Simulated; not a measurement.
**Match the barriers**

Saddle point of C$_{2}$H$_{5}$ClF (charge -1), singlet ([C₂H₅F ([CH3][CH2][F]) + Cl]⁻ → [C₂H₅Cl ([CH3][CH2][Cl]) + F]⁻; bonds formed: C2–Cl4; bonds broken: F1–C2), PBE0-D4/def2-TZVPD structure:

```xyz
9
angstrom
F -1.1053 -1.7715 0.5580
C -0.0493 0.0094 0.6094
C 0.1090 0.0520 -0.8735
Cl 0.9908 1.8320 1.1556
H 0.5953 -0.6113 1.2015
H -0.9707 0.3257 1.0603
H 1.1638 0.0330 -1.1540
H -0.3350 0.9593 -1.2874
H -0.3988 -0.8286 -1.2700
```

Computed with an electronic-structure code (basis: def2-TZVPPD, with def2-QZVPPD for the basis limit); correlated methods freeze the cores. Extrapolation: Hartree–Fock as exp(−7.88 √X), correlation as X^−2.97. Four methods, as single points on the PBE0-D4 structures, gave these electronic barriers from the start structure: 96.6, 116.1, 149.6, 187.1 kJ/mol.

(1) The methods were, in alphabetical order, BHLYP-D4, BLYP-D4, HF, r2SCAN-D4. Which gave which? (A judgement: the text doesn't fix the answer.)

The T1 diagnostic stays at or below 0.018.

Results:

(1) Computed: BLYP-D4 96.6; r2SCAN-D4 116.1; BHLYP-D4 149.6; HF 187.1 kJ/mol. For comparison, CCSD(T) at an estimated basis limit (MP2 extrapolated from triple and quadruple zeta, plus CCSD(T) − MP2 in triple zeta) gives 137.8 kJ/mol.

Labels in which every atom is bracketed show which atoms are joined, not bond orders.

For scale, one of the runs: CCSD(T)/def2-TZVPPD, 250 basis functions, launched by `dft run in.yaml --threads 4 --pin off --events-out ev --progress --plain --max-ram 9574MiB`. Hardware: 4 CPU threads of a Oxide Virtual Turin-like, shared host. Wall time 79 s; peak host memory 5.4 GiB.
